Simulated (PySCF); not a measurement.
H$_{2}$S, triplet, at the geometry of the source list (a higher spin typed on purpose: for a closed-shell molecule this is an excited state). Base run: M062X/def2-SVPD in PySCF.

The PySCF input:
```python
from pyscf import gto, scf, dft, solvent

mol = gto.Mole()
mol.atom = '''
    S    -0.025000    0.610700    0.020500
    H    -0.943300   -0.345100    0.000100
    H     0.968200   -0.265600   -0.020700
'''
mol.basis = 'def2-svpd'
mol.charge = 0
mol.spin = 2
mol.verbose = 4
mol.build()

mf = dft.UKS(mol)
mf.xc = 'm062x'
mf.kernel()
```

Each row names what was changed in the base input (with any setting that the change needs).

```tsv
change	ΔE vs base (kcal/mol)	dipole (D)
base	0.000	1.63
model = SS(V)PE; solvent = dichloromethane	-1.76	2.02
model = IEF-PCM; solvent = dichloromethane; vdw_scale = 1.0	-4.75	1.95
model = IEF-PCM; solvent = dichloromethane; lebedev_order = 11	-1.96	1.99
model = COSMO; solvent = dichloromethane	-1.72	2.00
model = IEF-PCM; solvent = dichloromethane; r_probe = 0.5	-1.12	2.23
model = IEF-PCM; solvent = 2-propanol	-1.93	2.07
model = ddCOSMO; solvent = dichloromethane	-2.40	2.36
model = IEF-PCM; solvent = chloroform	-1.51	1.94
model = IEF-PCM; solvent = dichloromethane	-1.76	2.02
model = IEF-PCM; solvent = dichloromethane; vdw_scale = 1.4	-1.03	2.13
model = IEF-PCM; solvent = dichloromethane; lebedev_order = 41	-1.75	2.02
```

The base is the gas phase, so ΔE is the electrostatic part of solvation at a fixed geometry, without cavity and dispersion terms.

Open shells are given as the SCF converged; they aren't shown to be the lowest states, and a large step between rows can be another state.
